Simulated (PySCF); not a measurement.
Gas-phase reaction: (CH3)2SiCl2 + 2 C4H6 (butadiene) = (CH3)2SiH2 + 2 C3H4 (propyne) + t-C2H2Cl2

Computed with PySCF and rigid-rotor harmonic-oscillator thermochemistry at 1 bar. † marks an energy on the PBE0/def2-TZVP geometry and frequencies; other levels use their own. MP2 and CCSD(T) freeze the core. 6-31G* has spherical d functions here. All species are closed-shell singlets. B3LYP is the form with VWN-RPA correlation. MP2 isn't extrapolated to the basis-set limit; its ΔH°(298 K) is 512.1 kJ in def2-SVP and 517.9 kJ in def2-TZVPP. CCSD(T) isn't extrapolated to the basis-set limit. The harmonic model lacks anharmonicity and excited electronic states, which grow with temperature; levels with a mode under 35 cm⁻¹ are left out. Internal rotation in (CH3)2SiCl2, C4H6 (butadiene), (CH3)2SiH2 is treated as a harmonic vibration of one conformer, which makes the entropy rough.

```json
[
 {"level": "B3LYP/6-31G*", "ΔE electronic, kJ": "548", "ΔH°(298 K), kJ": "519", "ΔS°(298 K), J/K": "171", "ΔG°(1400 K), kJ": "277"},
 {"level": "CCSD(T)/def2-SVP†", "ΔE electronic, kJ": "549", "ΔH°(298 K), kJ": "521", "ΔS°(298 K), J/K": "168", "ΔG°(1400 K), kJ": "286"},
 {"level": "HF/6-31G*", "ΔE electronic, kJ": "544", "ΔH°(298 K), kJ": "515", "ΔS°(298 K), J/K": "167", "ΔG°(1400 K), kJ": "280"},
 {"level": "M06-2X/def2-TZVP†", "ΔE electronic, kJ": "546", "ΔH°(298 K), kJ": "518", "ΔS°(298 K), J/K": "168", "ΔG°(1400 K), kJ": "283"},
 {"level": "MP2/def2-SVP†", "ΔE electronic, kJ": "540", "ΔH°(298 K), kJ": "512", "ΔS°(298 K), J/K": "168", "ΔG°(1400 K), kJ": "277"},
 {"level": "PBE/def2-SVP", "ΔE electronic, kJ": "559", "ΔH°(298 K), kJ": "531", "ΔS°(298 K), J/K": "168", "ΔG°(1400 K), kJ": "295"},
 {"level": "PBE0/def2-QZVP†", "ΔE electronic, kJ": "562", "ΔH°(298 K), kJ": "534", "ΔS°(298 K), J/K": "168", "ΔG°(1400 K), kJ": "299"},
 {"level": "PBE0/def2-TZVP", "ΔE electronic, kJ": "562", "ΔH°(298 K), kJ": "534", "ΔS°(298 K), J/K": "168", "ΔG°(1400 K), kJ": "299"},
 {"level": "r2SCAN/def2-TZVP†", "ΔE electronic, kJ": "573", "ΔH°(298 K), kJ": "545", "ΔS°(298 K), J/K": "168", "ΔG°(1400 K), kJ": "310"},
 {"level": "ωB97M-V/def2-TZVP†", "ΔE electronic, kJ": "556", "ΔH°(298 K), kJ": "528", "ΔS°(298 K), J/K": "168", "ΔG°(1400 K), kJ": "293"},
 {"level": "ωB97X-V/def2-TZVP†", "ΔE electronic, kJ": "556", "ΔH°(298 K), kJ": "528", "ΔS°(298 K), J/K": "168", "ΔG°(1400 K), kJ": "293"}
]
```
ΔH° is lowest at MP2/def2-SVP† and highest at r2SCAN/def2-TZVP†. No reference value is set beside these.
